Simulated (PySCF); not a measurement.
## Functional benchmark on one molecule

Molecule: SMILES Cc1ccoc1, C5H6O.

Atom-mapped SMILES (the numbers label the heavy atoms): `[CH3:1][c:2]1[cH:3][cH:4][o:5][cH:6]1`; H(Xn) means a hydrogen on atom n.

Geometry PBE0-D3(BJ)/def2-SVP throughout; GIAO in PySCF, gas phase, one conformer, non-relativistic; equivalent atoms averaged; basis pcSseg-2.

Reference values (estimated from measurements, as parent shift plus tabulated substituent increments; solution, not stated per compound (mostly CDCl3 or CCl4); Pretsch, Buehlmann, Badertscher, Structure Determination of Organic Compounds, 4th ed. (2009)): δ(H(C6)) = 7.17 ppm, δ(H(C3)) = 6.21 ppm, δ(H(C4)) = 7.30 ppm. Computed shifts are taken against TMS, calculated as an isolated molecule at each level.

**Question.** How do the functionals HF, LDA, PBE, BLYP, BP86, OPBE, KT2, KT3, B97-D, B3LYP, PBE0, mPW1PW91, WP04, B97-2, BHandHLYP, CAM-B3LYP, wB97X-D, LC-wPBE perform against the reference? Times are CPU seconds on shared hosts with different chips, so compare them loosely; the GGAs took longer than the global hybrids here, which isn't the general rule, and the cause wasn't traced.

**Answer.** 
| functional | kind | H(C6) | H(C3) | H(C4) | mean abs. error H | core-s |
| --- | --- | --- | --- | --- | --- | --- |
| HF | Hartree–Fock | 7.39 | 6.53 | 7.54 | 0.26 | 19 |
| LDA | LDA | 7.22 | 6.51 | 7.38 | 0.14 | 44 |
| PBE | GGA | 7.23 | 6.43 | 7.39 | 0.12 | 53 |
| BLYP | GGA | 7.22 | 6.39 | 7.37 | 0.10 | 52 |
| BP86 | GGA | 7.22 | 6.41 | 7.38 | 0.11 | 52 |
| OPBE | GGA | 7.26 | 6.43 | 7.42 | 0.14 | 52 |
| KT2 | GGA | 7.29 | 6.38 | 7.43 | 0.14 | 51 |
| KT3 | GGA | 7.27 | 6.35 | 7.42 | 0.12 | 99 |
| B97-D | GGA | 7.22 | 6.37 | 7.37 | 0.09 | 51 |
| B3LYP | global hybrid | 7.27 | 6.46 | 7.42 | 0.16 | 40 |
| PBE0 | global hybrid | 7.30 | 6.51 | 7.45 | 0.19 | 41 |
| mPW1PW91 | global hybrid | 7.29 | 6.49 | 7.44 | 0.18 | 40 |
| WP04 | global hybrid | 7.10 | 6.26 | 7.24 | 0.06 | 33 |
| B97-2 | global hybrid | 7.27 | 6.45 | 7.42 | 0.15 | 33 |
| BHandHLYP | global hybrid | 7.34 | 6.53 | 7.48 | 0.22 | 32 |
| CAM-B3LYP | range-separated hybrid | 7.32 | 6.54 | 7.47 | 0.22 | 44 |
| wB97X-D | range-separated hybrid | 7.31 | 6.53 | 7.46 | 0.21 | 44 |
| LC-wPBE | range-separated hybrid | 7.33 | 6.58 | 7.48 | 0.24 | 61 |

For 1H the closest is WP04 (0.06 ppm) and the furthest HF (0.26 ppm). One molecule is a small sample, and vibrational and solvent effects are absent from the calculation.

Hardware for the timed runs behind this: one thread of Arm Neoverse V1 (where recorded). Some machines were shared with other jobs.
